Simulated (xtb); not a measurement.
C₃H₆Cl, charge +1, triplet, at a GFN2-xTB geometry of the parent state (a state made from the parent by changing its charge; the spin is typed, not shown lowest); GFN2-xTB run with xtb 6.7.1.

The xtb input:
```
$ xtb mol.xyz --gfn 2 --chrg 1 --uhf 2 --json

# file mol.xyz
10

C      0.88196835    -0.69035601    -0.06520633
C      2.33446101    -0.22289527    -0.00871853
C     -0.04521944     0.45133341    -0.21727741
H      0.63004599    -1.24911322     0.84093252
H      0.77187846    -1.39427599    -0.90612752
H      3.00027462    -1.07594315     0.09232763
Cl    -1.68930543     0.26027060     0.15334852
H      2.59685791     0.31448981    -0.91653331
H      2.48724108     0.43935498     0.83925443
H      0.20463477     1.31239464    -0.80956506
```

Write the output that xtb gives for this input, abridged.


```
   ID    Z sym.   atoms
    1    6 C      1-3
    2    1 H      4-6, 8-10
    3   17 Cl     7

           -------------------------------------------------
          |                Calculation Setup                |
           -------------------------------------------------

           -------------------------------------------------
          |                 G F N 2 - x T B                 |
           -------------------------------------------------

          ...................................................
          :                      SETUP                      :
          :.................................................:
          :  # basis functions                  28          :
          :  # atomic orbitals                  27          :
          :  # shells                           15          :
          :  # electrons                        24          :
          :  max. iterations                   250          :
          :  Hamiltonian                  GFN2-xTB          :
          :  restarted?                      false          :
          :  GBSA solvation                  false          :
          :  PC potential                    false          :
          :  electronic temp.          300.0000000     K    :
          :  accuracy                    1.0000000          :
          :  -> integral cutoff          0.2500000E+02      :
          :  -> integral neglect         0.1000000E-07      :
          :  -> SCF convergence          0.1000000E-05 Eh   :
          :  -> wf. convergence          0.1000000E-03 e    :
          :  Broyden damping             0.4000000          :
          :  net charge                          1          :
          :  unpaired electrons                  2          :
          ...................................................

 iter      E             dE          RMSdq      gap      omega  full diag
   1    -13.4564475 -0.134564E+02  0.462E+00    5.64       0.0  T
   2    -13.4656631 -0.921563E-02  0.405E+00    4.40       1.0  T
   3    -13.5449461 -0.792830E-01  0.212E+00    5.04       1.0  T
   4    -13.5433635  0.158252E-02  0.188E+00    5.18       1.0  T
   5    -13.5607304 -0.173668E-01  0.114E+00    5.16       1.0  T
   6    -13.5637086 -0.297818E-02  0.760E-01    5.13       1.0  T
   7    -13.5667493 -0.304071E-02  0.216E-01    5.18       1.0  T
   8    -13.5669101 -0.160811E-03  0.113E-01    5.19       1.0  T
   9    -13.5658466  0.106349E-02  0.422E-01    5.20       1.0  T
  10    -13.5669502 -0.110359E-02  0.649E-02    5.22       1.0  T
  11    -13.5667643  0.185866E-03  0.180E-01    5.24       1.0  T
  12    -13.5669442 -0.179853E-03  0.650E-02    5.24       1.0  T
  13    -13.5669689 -0.247430E-04  0.128E-02    5.24       2.5  T
  14    -13.5669700 -0.104885E-05  0.295E-03    5.24      10.7  T
  15    -13.5669700 -0.462794E-07  0.620E-04    5.24      51.0  T
  16    -13.5669700  0.413990E-07  0.265E-03    5.24      11.9  T
  17    -13.5669700 -0.423557E-07  0.364E-04    5.24      86.8  T

   *** convergence criteria satisfied after 17 iterations ***

 transition dipole moment (au) for excitation:          12          13
     X       Y       Z
  -0.0029   0.0577   0.0487  total (au/Debye):    0.076   0.192
 dE (eV)             :    3.001
 oscillator strength :  0.59320E-03

         :::::::::::::::::::::::::::::::::::::::::::::::::::::
         ::                     SUMMARY                     ::
         :::::::::::::::::::::::::::::::::::::::::::::::::::::
         :: total energy             -13.424636405695 Eh    ::
         :: gradient norm              0.039342687120 Eh/a0 ::
         :: HOMO-LUMO gap              5.244561269041 eV    ::
         ::.................................................::
         :: SCC energy               -13.566968642839 Eh    ::
         :: -> isotropic ES            0.099327964182 Eh    ::
         :: -> anisotropic ES         -0.015583266648 Eh    ::
         :: -> anisotropic XC          0.004467261704 Eh    ::
         :: -> dispersion             -0.003887894118 Eh    ::
         :: repulsion energy           0.142332237145 Eh    ::
         :: add. restraining           0.000000000000 Eh    ::
         :: total charge               1.000000000000 e     ::
         :::::::::::::::::::::::::::::::::::::::::::::::::::::

           -------------------------------------------------
          |                Property Printout                |
           -------------------------------------------------

    * Orbital Energies and Occupations

         #    Occupation            Energy/Eh            Energy/eV
      -------------------------------------------------------------
         1        2.0000           -1.2630696             -34.3699
         2        2.0000           -0.8525025             -23.1978
         3        2.0000           -0.8075339             -21.9741
         4        2.0000           -0.7775983             -21.1595
         5        2.0000           -0.7379155             -20.0797
         6        2.0000           -0.7290246             -19.8378
         7        2.0000           -0.7155097             -19.4700
         8        2.0000           -0.6847242             -18.6323
         9        2.0000           -0.6731239             -18.3166
        10        2.0000           -0.6621358             -18.0176
        11        1.7842           -0.6447077             -17.5434
        12        1.2158           -0.6422556             -17.4767
        13        1.0000           -0.5319677             -14.4756 (HOMO)
        14                         -0.3392336              -9.2310 (LUMO)
        15                         -0.2184453              -5.9442
        16                         -0.2130009              -5.7960
        17                         -0.2128602              -5.7922
        18                         -0.2017177              -5.4890
        19                         -0.1068510              -2.9076
        20                         -0.0801706              -2.1816
        21                         -0.0525237              -1.4292
        22                         -0.0422884              -1.1507
        23                         -0.0084158              -0.2290
        24                          0.0164504               0.4476
       ...                                ...                  ...
        27                          0.1129802               3.0743
      -------------------------------------------------------------
                  HL-Gap            0.1927341 Eh            5.2446 eV
             Fermi-level           -0.5395412 Eh          -14.6817 eV

     #   Z          covCN         q      C6AA      α(0)
     1   6 C        3.822    -0.053    21.501     6.599
     2   6 C        3.755    -0.127    22.995     6.838
     3   6 C        2.801    -0.001    28.043     8.675
     4   1 H        0.924     0.154     1.368     1.829
     5   1 H        0.923     0.157     1.346     1.814
     6   1 H        0.925     0.161     1.321     1.797
     7  17 Cl       0.914     0.242    92.213    14.691
     8   1 H        0.925     0.142     1.449     1.882
     9   1 H        0.925     0.148     1.407     1.855
    10   1 H        0.926     0.178     1.218     1.726

 Mol. C6AA /au·bohr⁶  :        977.684581
 Mol. C8AA /au·bohr⁸  :      27324.935678
 Mol. α(0) /au        :         47.705809

Wiberg/Mayer (AO) data.
largest (>0.10) Wiberg bond orders for each atom

 ---------------------------------------------------------------------------
     #   Z sym  total        # sym  WBO       # sym  WBO       # sym  WBO
 ---------------------------------------------------------------------------
     1   6 C    3.882 --     2 C    1.051     3 C    1.003     4 H    0.888
                             5 H    0.864
     2   6 C    3.848 --     1 C    1.051     8 H    0.906     9 H    0.899
                             6 H    0.879
     3   6 C    3.238 --     7 Cl   1.255     1 C    1.003    10 H    0.881
     4   1 H    0.935 --     1 C    0.888
     5   1 H    0.940 --     1 C    0.864
     6   1 H    0.949 --     2 C    0.879
     7  17 Cl   1.502 --     3 C    1.255
     8   1 H    0.927 --     2 C    0.906
     9   1 H    0.925 --     2 C    0.899
    10   1 H    0.938 --     3 C    0.881
 ---------------------------------------------------------------------------

Topologies differ in total number of bonds
Writing topology from bond orders to xtbtopo.mol

molecular dipole:
                 x           y           z       tot (Debye)
 q only:        1.362      -0.214      -0.201
   full:        0.826      -0.207      -0.185       2.215
molecular quadrupole (traceless):
                xx          xy          yy          xz          yz          zz
 q only:        9.331      -2.636      -3.379      -0.532      -0.789      -5.953
  q+dip:       10.115      -3.145      -3.780      -1.125      -1.214      -6.334
   full:       10.655      -3.236      -3.936      -1.038      -1.172      -6.718

           -------------------------------------------------
          | TOTAL ENERGY              -13.424636405695 Eh   |
          | GRADIENT NORM               0.039342687120 Eh/α |
          | HOMO-LUMO GAP               5.244561269041 eV   |
           -------------------------------------------------

normal termination of xtb
```
